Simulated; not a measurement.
LiCl, closed-shell singlet (the spin of the measured ground state), most abundant isotopes (7.0160 and 34.9689 u). Constants from fifth-degree fits in 1/R to seven points on the lowest solution found; no spin–orbit coupling, no relativity up to Kr; ω_e x_e and α_e move by some per cent with the fit.

Correlated levels freeze the inner cores; with def2 sets outer-core shells near the valence are correlated too.

The values were computed with an electronic-structure code (Gaussian orbitals). Each number belongs to the level named beside it.

Total energies (hartree; each atom in its lowest state at that level) and vibrational constants (cm⁻¹):

```tsv
level	E(LiCl) at r_e	E(Li)	E(Cl)	ω_e	ω_e x_e
PBE/def2-TZVPP	-467.594237	-7.461919	-459.958430	642	4.5
B3LYP/def2-TZVPP	-467.833023	-7.492798	-460.167005	648	4.3
wB97M-V/def2-TZVPP	-467.778316	-7.472067	-460.125172	645	4.3
CCSD(T)/def2-QZVPP	-467.341022	-7.467933	-459.695345	639	4.4
```

Q: Work out D_e and D₀ in eV.

A: 
D_e = E(Li) + E(Cl) − E(molecule), times 27.2114 eV; D₀ = D_e − (ω_e/2 − ω_e x_e/4)/8065.54.
- PBE/def2-TZVPP: D_e = 4.732, zero point 0.040, D₀ = 4.692 eV
- B3LYP/def2-TZVPP: D_e = 4.714, zero point 0.040, D₀ = 4.674 eV
- wB97M-V/def2-TZVPP: D_e = 4.927, zero point 0.040, D₀ = 4.888 eV
- CCSD(T)/def2-QZVPP: D_e = 4.837, zero point 0.039, D₀ = 4.797 eV
No counterpoise correction is made.

The program is a quantum-chemistry and plane-wave code.
